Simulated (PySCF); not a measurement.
# PH3: NMR shifts at several levels of theory

How much do the NMR shifts of PH3 (`P`) depend on the level of theory, and what does each level cost?

The runs use PySCF 2.14.0, with density-fitted response routines of our own; the level of theory stands in each step. All values are computed, except where a source is named. Atoms count from 0, in the outputs and in this text.

## (1) Starting geometry

4 atoms, charge 0, multiplicity 1; geometry from: GFN2-xTB.

Bonds of the start (Å): P0–H1 1.39, P0–H2 1.39, P0–H3 1.39.

## (2) Shielding tensors: PW91/pcseg-1

The job: settings as JSON, then the geometry in Å.

```
{"job": {"kind": "nmr", "xc": "PW91", "basis": "pcseg-1", "pop": false}, "charge": 0, "multiplicity": 1}
P     -0.001477     0.003466     0.570380
H     -0.558658     1.008622    -0.205648
H      1.158342    -0.016325    -0.189555
H     -0.587973    -0.990990    -0.198030
```

With the program's defaults for keys left out, this is: GIAO PW91/pcseg-1 NMR shielding, non-relativistic, gas phase.

Launch:

```console
$ OMP_NUM_THREADS=1 python probes_run.py task.json out
```

One launch serves the whole session: the jobs run in the order shown.

The program printed:

```text
coarse grid: 3488 points
cycle   1  E = -343.0947520163  dE = -1.075e-01  |g| = 1.048e-01  |ddm| = 1.753e+00
cycle   2  E = -343.0956389635  dE = -8.869e-04  |g| = 1.037e-01  |ddm| = 4.137e-01
cycle   3  E = -343.0998191492  dE = -4.180e-03  |g| = 1.164e-02  |ddm| = 2.085e-01
cycle   4  E = -343.0998620078  dE = -4.286e-05  |g| = 3.922e-03  |ddm| = 2.046e-02
cycle   5  E = -343.0998683911  dE = -6.383e-06  |g| = 9.679e-05  |ddm| = 5.386e-03
final grid: 28048 points
cycle   6  E = -343.1069008308  dE = -1.911e-06  |g| = 9.964e-04  |ddm| = 1.007e-02
cycle   7  E = -343.1069007823  dE =  4.855e-08  |g| = 1.072e-03  |ddm| = 4.022e-03
cycle   8  E = -343.1069012124  dE = -4.301e-07  |g| = 6.848e-05  |ddm| = 2.022e-03
cycle   9  E = -343.1069012145  dE = -2.089e-09  |g| = 7.384e-06  |ddm| = 1.057e-04
cycle  10  E = -343.1069012145  dE = -2.183e-11  |g| = 7.345e-07  |ddm| = 1.268e-05
converged SCF energy = -343.1069012145

GIAO shielding tensors (ppm)
atom      isotropic    diamagn.    paramagn.     s11        s22        s33       span
  0 P      596.791     966.352    -369.561    546.454    621.937    621.981     75.527
  1 H       30.365      29.946       0.419     25.964     26.956     38.176     12.212
  2 H       30.365      29.944       0.421     25.963     26.955     38.175     12.212
  3 H       30.363      29.943       0.420     25.962     26.954     38.173     12.211
```

It took 0.58 s on 1 thread of Intel Xeon at 2.30GHz, shared host.

The references, computed at this level on geometries of the same kind, shield at (ppm): 1H TMS 31.78, 31P PH3 596.8. Their shielding less the atom's gives the shift. The references are single molecules in the gas phase, so shifts against H2O, NH3, PH3, H3PO4 or CFCl3 are not on the usual liquid scales and can be off by tens of ppm. This molecule is itself the reference for 31P, where its shift is zero by definition. Atoms listed in one row are averaged.

| atoms | environment | σ (ppm) | δ (ppm) |
| --- | --- | --- | --- |
| H1, H2, H3 | hydrogen on a phosphorus | 30.36 | 1.41 |
| P0 | phosphorus bonded to 3 H | 596.8 | 0.0 |

## (3) NMR shieldings: HF/MINI

The job: settings as JSON, then the geometry in Å.

```
{"job": {"kind": "nmr", "xc": "HF", "basis": "MINI", "pop": false}, "charge": 0, "multiplicity": 1}
P     -0.001477     0.003466     0.570380
H     -0.558658     1.008622    -0.205648
H      1.158342    -0.016325    -0.189555
H     -0.587973    -0.990990    -0.198030
```

Level: GIAO HF/MINI NMR shielding, non-relativistic, gas phase.

The program printed:

```text
final grid: 28048 points
cycle   1  E = -340.6037200225  dE = -3.112e-01  |g| = 8.352e-02  |ddm| = 2.385e+00
cycle   2  E = -340.6081579276  dE = -4.438e-03  |g| = 1.178e-02  |ddm| = 2.223e-01
cycle   3  E = -340.6082497120  dE = -9.178e-05  |g| = 2.968e-03  |ddm| = 3.535e-02
cycle   4  E = -340.6082574260  dE = -7.714e-06  |g| = 4.597e-04  |ddm| = 1.417e-02
cycle   5  E = -340.6082576235  dE = -1.975e-07  |g| = 4.713e-05  |ddm| = 2.848e-03
cycle   6  E = -340.6082576250  dE = -1.513e-09  |g| = 2.053e-07  |ddm| = 2.611e-04
cycle   7  E = -340.6082576250  dE =  5.684e-14  |g| = 6.434e-09  |ddm| = 5.289e-07
converged SCF energy = -340.6082576250

GIAO shielding tensors (ppm)
atom      isotropic    diamagn.    paramagn.     s11        s22        s33       span
  0 P      867.022     962.168     -95.145    858.237    871.408    871.422     13.185
  1 H       31.054      29.381       1.674     25.904     27.816     39.443     13.539
  2 H       31.054      29.381       1.673     25.904     27.815     39.443     13.539
  3 H       31.051      29.377       1.675     25.902     27.813     39.440     13.538
```

Run time: 0.1 s. Hardware: 1 thread of Intel Xeon at 2.30GHz, shared host.

Key values: δ P0 0.0, H1 0.22 ppm (means over like atoms).

## (4) Shielding tensors: LDA/MINI

The job: settings as JSON, then the geometry in Å.

```
{"job": {"kind": "nmr", "xc": "LDA", "basis": "MINI", "pop": false}, "charge": 0, "multiplicity": 1}
P     -0.001477     0.003466     0.570380
H     -0.558658     1.008622    -0.205648
H      1.158342    -0.016325    -0.189555
H     -0.587973    -0.990990    -0.198030
```

Level: GIAO LDA/MINI NMR shielding, non-relativistic, gas phase.

The program printed:

```text
coarse grid: 3488 points
cycle   1  E = -339.9337716037  dE = -2.103e-01  |g| = 6.192e-02  |ddm| = 2.366e+00
cycle   2  E = -339.9352606790  dE = -1.489e-03  |g| = 4.383e-02  |ddm| = 3.625e-01
cycle   3  E = -339.9363736437  dE = -1.113e-03  |g| = 7.087e-03  |ddm| = 1.380e-01
cycle   4  E = -339.9363969392  dE = -2.330e-05  |g| = 3.932e-05  |ddm| = 1.651e-02
cycle   5  E = -339.9363969402  dE = -9.784e-10  |g| = 1.750e-06  |ddm| = 1.250e-04
final grid: 28048 points
cycle   6  E = -339.9720238990  dE = -2.176e-07  |g| = 3.458e-04  |ddm| = 2.859e-03
cycle   7  E = -339.9720239113  dE = -1.234e-08  |g| = 2.970e-04  |ddm| = 1.606e-03
cycle   8  E = -339.9720239590  dE = -4.768e-08  |g| = 7.509e-06  |ddm| = 7.873e-04
cycle   9  E = -339.9720239590  dE = -3.581e-11  |g| = 1.064e-06  |ddm| = 2.661e-05
converged SCF energy = -339.9720239590

GIAO shielding tensors (ppm)
atom      isotropic    diamagn.    paramagn.     s11        s22        s33       span
  0 P      824.751     964.445    -139.694    815.957    829.139    829.157     13.200
  1 H       29.996      28.110       1.886     24.863     26.694     38.430     13.567
  2 H       29.995      28.110       1.885     24.863     26.694     38.429     13.566
  3 H       29.993      28.106       1.887     24.860     26.692     38.426     13.566
```

It took 0.24 s on 1 thread of Intel Xeon at 2.30GHz, shared host.

This run: δ P0 0.0, H1 0.41 ppm (means over like atoms).

## (5) Shielding tensors: PBE/MINI

The job: settings as JSON, then the geometry in Å.

```
{"job": {"kind": "nmr", "xc": "PBE", "basis": "MINI", "pop": false}, "charge": 0, "multiplicity": 1}
P     -0.001477     0.003466     0.570380
H     -0.558658     1.008622    -0.205648
H      1.158342    -0.016325    -0.189555
H     -0.587973    -0.990990    -0.198030
```

With the program's defaults for keys left out, this is: GIAO PBE/MINI NMR shielding, non-relativistic, gas phase.

The program printed:

```text
coarse grid: 3488 points
cycle   1  E = -341.0717746571  dE = -2.128e-01  |g| = 5.069e-02  |ddm| = 2.381e+00
cycle   2  E = -341.0730772967  dE = -1.303e-03  |g| = 2.403e-02  |ddm| = 2.790e-01
cycle   3  E = -341.0733971694  dE = -3.199e-04  |g| = 9.056e-03  |ddm| = 9.383e-02
cycle   4  E = -341.0734394672  dE = -4.230e-05  |g| = 3.131e-05  |ddm| = 2.231e-02
cycle   5  E = -341.0734394679  dE = -6.403e-10  |g| = 1.199e-06  |ddm| = 1.086e-04
final grid: 28048 points
cycle   6  E = -341.0904351660  dE = -3.056e-07  |g| = 5.121e-04  |ddm| = 4.107e-03
cycle   7  E = -341.0904351978  dE = -3.178e-08  |g| = 4.418e-04  |ddm| = 2.514e-03
cycle   8  E = -341.0904353060  dE = -1.082e-07  |g| = 4.768e-06  |ddm| = 1.180e-03
cycle   9  E = -341.0904353060  dE = -1.290e-11  |g| = 1.291e-06  |ddm| = 1.853e-05
converged SCF energy = -341.0904353060

GIAO shielding tensors (ppm)
atom      isotropic    diamagn.    paramagn.     s11        s22        s33       span
  0 P      811.177     963.632    -152.455    806.437    813.538    813.557      7.120
  1 H       30.267      28.442       1.825     25.236     27.165     38.401     13.164
  2 H       30.267      28.443       1.824     25.236     27.165     38.400     13.164
  3 H       30.265      28.438       1.827     25.234     27.163     38.397     13.164
```

Run time: 0.27 s. Hardware: 1 thread of Intel Xeon at 2.30GHz, shared host.

In short: δ P0 0.0, H1 0.35 ppm (means over like atoms).

## (6) Shielding tensors: BLYP/MINI

The job: settings as JSON, then the geometry in Å.

```
{"job": {"kind": "nmr", "xc": "BLYP", "basis": "MINI", "pop": false}, "charge": 0, "multiplicity": 1}
P     -0.001477     0.003466     0.570380
H     -0.558658     1.008622    -0.205648
H      1.158342    -0.016325    -0.189555
H     -0.587973    -0.990990    -0.198030
```

Level: GIAO BLYP/MINI NMR shielding, non-relativistic, gas phase.

The program printed:

```text
coarse grid: 3488 points
cycle   1  E = -341.2197233112  dE = -2.110e-01  |g| = 4.757e-02  |ddm| = 2.386e+00
cycle   2  E = -341.2209016072  dE = -1.178e-03  |g| = 1.596e-02  |ddm| = 2.448e-01
cycle   3  E = -341.2210348295  dE = -1.332e-04  |g| = 8.060e-03  |ddm| = 7.224e-02
cycle   4  E = -341.2210702028  dE = -3.537e-05  |g| = 2.283e-05  |ddm| = 2.088e-02
cycle   5  E = -341.2210702031  dE = -3.288e-10  |g| = 6.510e-07  |ddm| = 7.678e-05
final grid: 28048 points
cycle   6  E = -341.2411635201  dE = -4.565e-07  |g| = 8.845e-04  |ddm| = 5.307e-03
cycle   7  E = -341.2411636240  dE = -1.039e-07  |g| = 7.502e-04  |ddm| = 4.266e-03
cycle   8  E = -341.2411639385  dE = -3.145e-07  |g| = 1.043e-05  |ddm| = 2.032e-03
cycle   9  E = -341.2411639385  dE = -7.356e-11  |g| = 6.418e-07  |ddm| = 3.695e-05
converged SCF energy = -341.2411639385

GIAO shielding tensors (ppm)
atom      isotropic    diamagn.    paramagn.     s11        s22        s33       span
  0 P      798.262     963.181    -164.920    798.010    798.378    798.398      0.388
  1 H       30.388      28.584       1.805     25.431     27.435     38.300     12.869
  2 H       30.388      28.584       1.804     25.430     27.435     38.299     12.869
  3 H       30.386      28.580       1.806     25.428     27.433     38.296     12.868
```

Wall time 0.22 s (1 thread of Intel Xeon at 2.30GHz, shared host).

This run: δ P0 0.0, H1 0.29 ppm (means over like atoms).

## (7) Shielding tensors: BP86/MINI

The job: settings as JSON, then the geometry in Å.

```
{"job": {"kind": "nmr", "xc": "BP86", "basis": "MINI", "pop": false}, "charge": 0, "multiplicity": 1}
P     -0.001477     0.003466     0.570380
H     -0.558658     1.008622    -0.205648
H      1.158342    -0.016325    -0.189555
H     -0.587973    -0.990990    -0.198030
```

Level: GIAO BP86/MINI NMR shielding, non-relativistic, gas phase.

The program printed:

```text
coarse grid: 3488 points
cycle   1  E = -341.2758875259  dE = -2.128e-01  |g| = 4.955e-02  |ddm| = 2.382e+00
cycle   2  E = -341.2771138722  dE = -1.226e-03  |g| = 2.279e-02  |ddm| = 2.689e-01
cycle   3  E = -341.2774015637  dE = -2.877e-04  |g| = 8.818e-03  |ddm| = 9.054e-02
cycle   4  E = -341.2774420412  dE = -4.048e-05  |g| = 3.020e-05  |ddm| = 2.196e-02
cycle   5  E = -341.2774420418  dE = -5.600e-10  |g| = 8.512e-07  |ddm| = 9.566e-05
final grid: 28048 points
cycle   6  E = -341.2950579677  dE = -7.152e-07  |g| = 4.227e-04  |ddm| = 5.403e-03
cycle   7  E = -341.2950579931  dE = -2.541e-08  |g| = 3.554e-04  |ddm| = 1.978e-03
cycle   8  E = -341.2950580626  dE = -6.955e-08  |g| = 7.698e-06  |ddm| = 9.553e-04
cycle   9  E = -341.2950580627  dE = -3.968e-11  |g| = 1.116e-06  |ddm| = 3.061e-05
converged SCF energy = -341.2950580627

GIAO shielding tensors (ppm)
atom      isotropic    diamagn.    paramagn.     s11        s22        s33       span
  0 P      808.813     963.519    -154.706    805.062    810.680    810.699      5.637
  1 H       30.298      28.476       1.822     25.282     27.225     38.386     13.104
  2 H       30.297      28.476       1.821     25.282     27.224     38.386     13.104
  3 H       30.295      28.472       1.823     25.279     27.222     38.383     13.103
```

Run time: 0.22 s. Hardware: 1 thread of Intel Xeon at 2.30GHz, shared host.

Key values: δ P0 0.0, H1 0.33 ppm (means over like atoms).

[end of part 1 of 2]
